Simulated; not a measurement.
## [Br···H···SiH$_{2}$], singlet: the ladder up to RCCSDT(Q)

Geometry: a point of a hydrogen-transfer path between rigid fragments, not a stationary point.

```yaml
atoms:
  - { symbol: Br, position_ang: [-1.0111, 0.0159, 0.0000] }
  - { symbol: H, position_ang: [0.9529, 0.0159, 0.0000] }
  - { symbol: Si, position_ang: [2.6109, 0.0159, 0.0000] }
  - { symbol: H, position_ang: [3.2231, -0.8584, 1.0900] }
  - { symbol: H, position_ang: [3.2231, -0.8584, -1.0900] }
```

Basis cc-pVDZ. Correlated methods freeze the noble-gas cores and the filled d shells of p-block atoms, which leaves 14 electrons in 41 orbitals. Prefix R: restricted or restricted open-shell reference; prefix U: unrestricted. Active spaces: valence = (14e, 11o) chosen from the atoms' valence shells; pair = (2e, 2o) about the gap. No spin–orbit coupling is included, and no scalar relativity.

Full CI isn't at hand for all of this; RCCSDT(Q) serves as the reference, and is uncertain by about the last step of the cluster series. The frozen core follows each run's orbitals, which can shift R against U totals by a few meV for light atoms and by up to 0.1 eV past Ca.

- UHF ⟨S²⟩: 0.914
- T1 diagnostic (RCCSD): 0.0382
- largest doubles amplitude (RCCSD): 0.266

```csv
level,E − E(RCCSDT(Q)) (mEh),share of correlation (%),wall time
RHF,293.81,0.00,–
RMP2,57.59,80.40,–
CISD,47.30,83.90,1.8 s
RCCSD,15.37,94.77,–
RCCSD(T),3.11,98.94,4.7 s
BCCD(T),3.76,98.72,2.2 s
RCCSDT,1.42,99.52,–
CASSCF (pair space),251.35,14.45,–
NEVPT2 (pair space),43.15,85.31,2 s
MRCISD (pair space),27.85,90.52,–
MRCISD+Q (pair space),2.53,99.14,2.4 s
CASSCF (valence space),200.95,31.61,–
NEVPT2 (valence space),52.23,82.22,8.5 s
```

The correlation energy at RCCSDT(Q), counted from RHF, is -7.995 eV. That run took 15 s on 1 thread of AMD EPYC 7R43, shared host.

Run but not shown, since their state or frozen core can't be matched to the reference's or they repeat it: UHF, UMP2, UCCSD, UCCSD(T), UCCSDT, UCCSDT(Q).

Times hold each run's SCF and search for its determinant on a shared host, so for small cases they say little of a method's own cost; they ran on 1 thread of AMD EPYC 7R43.

Natural occupations of CASSCF (valence space) about the gap: 1.999 1.983 1.972 1.971 1.651 0.351 0.028 0.026 0.020; effectively unpaired electrons, Σ n²(2−n)², 0.68.
